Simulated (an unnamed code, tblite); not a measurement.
Removing and adding an electron: C6H12, a cluster cut from cubic diamond. The state is a singlet with charge 0. Geometry: PBE0-D4/def2-SVP. The unnamed code, gas phase; energy differences of separate SCF runs; the oxidised species was run as a doublet alone; the reduced species was run as a doublet alone.

```xyz
18

C    -1.0592    0.6878    0.7605
C     1.0184   -0.7433    0.7639
C     0.4047    0.5845   -1.2914
C    -1.0185    0.7432   -0.7640
C     1.0592   -0.6878   -0.7606
C    -0.4047   -0.5844    1.2915
H    -2.0984    0.7644    1.1203
H    -0.5255    1.5661    1.1684
H     1.4596   -1.6863    1.1262
H     1.6478    0.0692    1.1719
H     0.4087    0.5877   -2.3938
H     1.0058    1.4579   -0.9777
H    -1.6476   -0.0694   -1.1719
H    -1.4598    1.6861   -1.1264
H     0.5255   -1.5660   -1.1686
H     2.0984   -0.7644   -1.1203
H    -1.0059   -1.4578    0.9780
H    -0.4086   -0.5874    2.3939
```

The xTB rows come from tblite. Correlated methods freeze 6 core orbitals. The rows differ in basis, and correlated rows in double-zeta sets carry the largest basis error. In CCSD on the charge 1 doublet the largest single amplitude is 0.31, so its Hartree–Fock determinant may place the open shell otherwise than the density functionals do. HOMO above LUMO, or a gap near zero within one spin, warns that the state may not be the lowest or that an electron is smeared out.

Task: Estimate orbital energies and vertical ionisation energies and electron affinities at: GFN1-xTB; GFN2-xTB; HF/def2-SVP; HF/def2-TZVP; HF/def2-TZVPD; PBE-D4/def2-TZVP; PBE-D4/def2-TZVPD; PBE0-D4/def2-TZVP; PBE0-D4/def2-TZVPD; MP2/def2-SVP; CCSD/def2-SVP; CCSD(T)/def2-SVP.

Result: 
```tsv
level	−HOMO (eV)	vertical IE (eV)	−LUMO (eV)	vertical EA (eV)	HOMO–LUMO gap (eV)	IE − EA (eV)	remarks
GFN1-xTB	12.31	15.06	3.22	0.61	9.08	14.46	–
GFN2-xTB	11.19	13.75	-2.04	-4.54	13.24	18.29	–
HF/def2-SVP	–	10.65	–	–	–	–	–
HF/def2-TZVP	11.57	10.49	-3.67	–	15.24	–	–
HF/def2-TZVPD	11.57	–	-2.12	-2.10	13.69	–	HOMO above zero (-1 doublet)
PBE-D4/def2-TZVP	6.99	9.84	-0.38	–	7.37	–	gap within one spin near zero (+1 doublet)
PBE-D4/def2-TZVPD	7.00	–	0.21	-1.13	6.78	–	HOMO above zero (-1 doublet)
PBE0-D4/def2-TZVP	8.31	10.27	-1.17	–	9.48	–	–
PBE0-D4/def2-TZVPD	8.31	–	-0.42	-1.32	8.73	–	HOMO above zero (-1 doublet)
MP2/def2-SVP	–	10.81	–	–	–	–	–
CCSD/def2-SVP	–	10.80	–	–	–	–	–
CCSD(T)/def2-SVP	–	10.67	–	–	–	–	–
```

   A HOMO above zero means that the electron is unbound at that level or that self-interaction error raises the level; the energy of removing that electron tells which. Raw xTB energy differences between charge states are shifted by several eV; the methods need an empirical correction for them. A negative affinity means that the extra electron isn't bound; its size then hangs on the basis.

Timing: runs behind this (inputs of 18 atoms), on Arm Neoverse V1. For example: PBE-D4/def2-TZVP single point in the unnamed code (2 runs), 3.5 to 13 s each on 4 threads; PBE0-D4/def2-TZVP single point in the unnamed code (2 runs), 3.9 to 22 s each on 4 threads; PBE-D4/def2-TZVPD single point in the unnamed code (2 runs), 4.9 to 38 s each on 4 threads; CCSD(T)/def2-SVP single point in the unnamed code (2 runs), 27 s to 2.5 min each on 4 threads; PBE0-D4/def2-TZVPD single point in the unnamed code (2 runs), 6.5 s to 2.8 min each on 4 threads. Each time covers all that its run computed. The hosts were shared, and the unnamed code was a development build.
